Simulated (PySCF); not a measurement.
One of the candidates below gave these computed data.

All candidates are C4H6O2.

- Dipole: 1.82 D [CAM-B3LYP/def2-SVPD]
- Rotational structure: rotational constants A, B, C: 5.393, 3.524, 2.160 GHz [PBE0-D3(BJ)/def2-SVP]
- UV, first state: lowest singlet excitation: 5.17 eV (240 nm, f = 0.000) [TDDFT CAM-B3LYP/def2-SVPD]
- NMR, other nuclei: isotropic shieldings of nuclei other than C and H, by class: -69 (1 O), 131 (1 O) ppm [GIAO KT3/pcSseg-2]
- Valence photoelectron: vertical ionisation energy: 10.21 eV [ΔSCF CAM-B3LYP/def2-SVPD]
- XPS: C1s 290.6, C1s 291.0, C1s 291.2, C1s 294.7, O1s 537.6, O1s 540.0 eV [ΔSCF SCAN, pcX-2 on the ionised atom, pcseg-1 elsewhere, spin-free X2C]
- 13C NMR: chemical shifts (computed TMS as zero) by class: 162.2 (1 C), 138.5 (1 C), 126.2 (1 C), 22.3 (1 C) ppm [GIAO KT3/pcSseg-2]

Electronic properties: PySCF, gas phase, density fitting. Levels stand in brackets. Isolated species at its PBE0-D3(BJ)/def2-SVP geometry (one conformer only). Each NMR value is the plain mean over a class of atoms that symmetry, rotation or inversion makes alike.

Question: Which candidate is it?
A. `C=C(C)C(=O)O`
B. `C=COC(C)=O`
C. `O=C1CCCO1`
D. `C=CC(=O)OC`
E. `C[C@H]1CC(=O)O1`

Answer: A. It is `C=C(C)C(=O)O`. Numbering: `[CH2:1]=[C:2]([CH3:3])[C:4](=[O:5])[OH:6]`. Its formula, C4H6O2, gives 2 degrees of unsaturation: 0 rings and 2 π bonds in the structure found. 4 carbons fall into 4 classes; from least to most shielded: carboxylic acid carbon [C4] (162.2 ppm), fully substituted alkene carbon [C2] (138.5 ppm), terminal =CH2 carbon [C1] (126.2 ppm), allylic carbon [C3] (22.3 ppm). The other shieldings belong to: -69 ppm, acid carbonyl oxygen [O5]; 131 ppm, acid hydroxyl oxygen [O6]. The core levels belong to: C1s 290.6 eV, terminal =CH2 carbon [C1]; C1s 291.0 eV, allylic carbon [C3]; C1s 291.2 eV, fully substituted alkene carbon [C2]; C1s 294.7 eV, carboxylic acid carbon [C4]; O1s 537.6 eV, acid carbonyl oxygen [O5]; O1s 540.0 eV, acid hydroxyl oxygen [O6]. S1 is mainly HOMO−1→LUMO (weight 0.93); the largest Löwdin shares of the orbital it empties are 0.66 on the acid carbonyl oxygen, 0.11 on the acid hydroxyl oxygen, 0.09 on the carboxylic acid carbon and 0.06 on the fully substituted alkene carbon, of the orbital it fills 0.27 on the terminal =CH2 carbon, 0.19 on the fully substituted alkene carbon, 0.18 on the carboxylic acid carbon and 0.16 on the acid carbonyl oxygen. The first electron is taken from the HOMO, whose largest Löwdin shares are 0.35 on the terminal =CH2 carbon, 0.33 on the fully substituted alkene carbon, 0.09 on the allylic carbon and 0.05 on the carboxylic acid carbon. The optimised geometry has point group Cs and is an asymmetric top.

The others, at the same levels:
- `C[C@H]1CC(=O)O1` fails: its computed lowest singlet excitation is 5.98 eV (207 nm, f = 0.000) (against 5.17 eV), vertical ionisation energy is 10.67 eV (against 10.21 eV) and rotational constant A is 9.439 GHz (against 5.393 GHz).
- `C=COC(C)=O` fails: its computed lowest singlet excitation is 5.85 eV (212 nm, f = 0.001) (against 5.17 eV), vertical ionisation energy is 9.69 eV (against 10.21 eV) and rotational constant A is 9.461 GHz (against 5.393 GHz).
- `O=C1CCCO1` fails: its computed core binding energies are C1s 291.5, C1s 291.5, C1s 292.8, C1s 294.6, O1s 537.7, O1s 539.3 eV, rotational constant A is 7.364 GHz (against 5.393 GHz) and smallest rotational constant is 2.589 GHz (against 2.160 GHz).
- `C=CC(=O)OC` fails: its computed core binding energies are C1s 290.9, C1s 291.1, C1s 292.6, C1s 294.4, O1s 537.5, O1s 539.4 eV, vertical ionisation energy is 10.55 eV (against 10.21 eV) and rotational constant A is 10.398 GHz (against 5.393 GHz).

Each candidate is one conformer, not necessarily the lowest. The conformers computed, where there is a choice (atom-mapped SMILES and torsion angles):
- `[CH2:1]=[C:2]([CH3:3])[C:4](=[O:5])[OH:6]`: C1–C2–C4–O5 180°, H–O6–C4–C2 180°
- `[CH2:1]=[CH:2][O:3][C:4]([CH3:5])=[O:6]`: C1–C2–O3–C4 -179°, C2–O3–C4–C5 180°
- `[CH2:1]=[CH:2][C:3](=[O:4])[O:5][CH3:6]`: C1–C2–C3–O4 -1°, C2–C3–O5–C6 180°

The conformers of `O=C1CCCO1` aren't listed.

Cost: 13 timed runs behind this (inputs of 12 atoms) took 30 s to 2.4 min of wall time each (median 47 s), on one thread of Arm Neoverse V1 or Arm Neoverse V2 (where recorded). Of these: PBE0-D3(BJ)/def2-SVP geometry optimisation (5 runs), 30 to 67 s each; KT3/pcSseg-2 NMR shielding, 47 s; TDDFT CAM-B3LYP/def2-SVPD (4 runs), 71 s to 2.4 min each. This isn't a like-for-like benchmark. Some hosts were shared with other jobs, which can slow a run.
